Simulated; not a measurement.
Diatomic CS, closed-shell singlet (the spin of the measured ground state).

D_e counts from the fitted minimum to each atom's lowest state at the same level, without counterpoise. The singlet is restricted.

Correlated levels freeze the cores.

Run with an electronic-structure code (Gaussian basis) for Hartree–Fock, density functionals and correlated methods. Values without a source in brackets are computed.

Problem. One of these levels gives 8.766 eV for the bond energy D_e. Which one is it?
A. PBE/def2-TZVPP
B. CCSD/def2-TZVPP
C. SVWN5/def2-TZVPP

Solution. C, SVWN5/def2-TZVPP. The others give 7.802 (PBE/def2-TZVPP), 6.735 (CCSD/def2-TZVPP)

The program is a first-principles code.
